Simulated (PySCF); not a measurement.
Isomers of C3H6O. Isolated molecules, 0 K electronic values unless said otherwise. One relaxed conformer stands for each flexible species; it need not be the lowest. Strings in code marks are SMILES. All members: neutral, multiplicity 1. Level: B3LYP-D3(BJ)/def2-TZVP (PySCF). B3LYP has the VWN-RPA correlation part, as in Gaussian. Delta-SCF ions had no search for a lower state.  The removal energy is E(N − 1 electrons) − E(N electrons) at the parent's geometry; ε(HOMO) is measured against the vacuum level.

| species | −ε(HOMO) (eV) | vertical ionisation energy (Delta-SCF) (eV) |
|---|---|---|
| `C/C=C/O` (C–C–O–H torsion 180°) | 6.11 | 8.63 |
| `C/C=C\O` (C–C–O–H torsion 0°) | 6.25 | 8.81 |
| `C=COC` (C–C–O–C torsion 0°) | 6.50 | 9.03 |
| `OC1CC1` (H–O–C–C torsion 37°) | 6.90 | withheld |
| `C1COC1` | 6.92 | 9.58 |
| `CC(C)=O` | 6.99 | 9.62 |
| `C[C@@H]1CO1` | 7.51 | 10.22 |

Problem. Fit vertical ionisation energy (Delta-SCF) = a + b·x to the 6 complete rows by least squares, with x = −ε(HOMO) in eV. Give a, b and the rms residual, and predict the withheld value.

Solution. Means of the 6 rows: x̄ = 6.7133, ȳ = 9.315 eV. Σ(x − x̄)² = 1.3781 and Σ(x − x̄)(y − ȳ) = 1.5682, so b = 1.138 and a = ȳ − b·x̄ = 1.675 eV. The rms residual is 0.023 eV. At x = 6.9 the line gives 9.53 eV. The run for `OC1CC1` (H–O–C–C torsion 37°) gave 9.52 eV, so the line is off by 0.01 eV, within twice the rms residual.

Codes: PySCF.
